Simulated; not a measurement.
Basis sets compared for the cluster C₆H₁₁. Total charge 0; doublet. Geometry PBE0-D4/def2-SVP. The program on 4 threads of Arm Neoverse V1 on a shared host; times are rough, and most runs start from earlier orbitals.

```xyz
17

C    -0.6651    0.9293   -0.7715
C     0.5165    0.1024   -1.2674
C     0.0301    0.1537    1.4947
C    -0.0015   -1.2027    0.8834
C     0.6406   -1.2364   -0.5202
C    -0.4510    1.3149    0.6925
H     0.2569    0.2843    2.5564
H    -0.7984    1.8318   -1.3885
H     0.4441   -0.0735   -2.3523
H     0.4727   -1.9465    1.5416
H     0.1715   -2.0432   -1.1068
H     0.2833    2.1433    0.7510
H     1.4339    0.6978   -1.1163
H    -1.0588   -1.5324    0.7890
H    -1.5966    0.3452   -0.8767
H     1.7051   -1.5051   -0.4305
H    -1.3833    1.7370    1.1216
```

Another isomer (doublet) lies 0.18 eV lower at PBE0-D4/def2-TZVP; other spin states weren't run for this one.

Binding counts from free atoms (C triplet, H doublet) in the same basis, without a counterpoise term.

```csv
level,functions,energy (Eh),HOMO (eV),LUMO (eV),binding per atom (eV),wall time
PBE-D4/def2-SVP,139,-234.7158,-3.78,-1.77,4.36,2.6 s
PBE0-D4/def2-SVP,139,-234.7658,-5.16,-0.54,4.32,6 s
```

(1) Estimate the rows for PBE-D4/def2-TZVP (with forces), PBE0-D4/def2-TZVP.

Results:

(1) 
```
                         level  functions  energy (Eh)  HOMO (eV)  LUMO (eV)  binding per atom (eV)  wall time
PBE-D4/def2-TZVP (with forces)        252    -234.9654      -3.86      -1.95                   4.31      8.5 s
             PBE0-D4/def2-TZVP        252    -235.0094      -5.18      -0.72                   4.27       15 s
```
